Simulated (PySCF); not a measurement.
A GIAO shielding run with PySCF (density fitting, non-relativistic, gas phase) on `NCC(F)(F)F`, C$_{2}$H$_{4}$F$_{3}$N:

```
{"job": {"kind": "nmr", "xc": "PBE0", "basis": "pcSseg-1"}, "charge": 0, "multiplicity": 1}
N      1.151367    -0.826839    -0.651654
C      0.451246     0.312699    -0.009074
C     -1.076915     0.334163    -0.095691
F     -1.660932     0.214459    -1.281623
F     -1.502750     1.471143     0.516321
F     -1.599551    -0.737161     0.698858
H      0.892644    -1.750960    -0.231076
H      2.209709    -0.754962    -0.522403
H      0.581779     0.274382     1.119267
H      0.966303     1.284395    -0.325118
```

Hardware: 1 thread of an x86-64 server CPU, shared host. The job also computes population analyses, field gradients.

(1) How large is the calculation?

(2) How long does it take?

Results:

(1) 50 electrons, 122 basis functions and 629 auxiliary functions.

(2) 8.7 s of wall time, with 12 SCF cycles and 5 response iterations. Times on a shared host scatter by some tens of per cent.
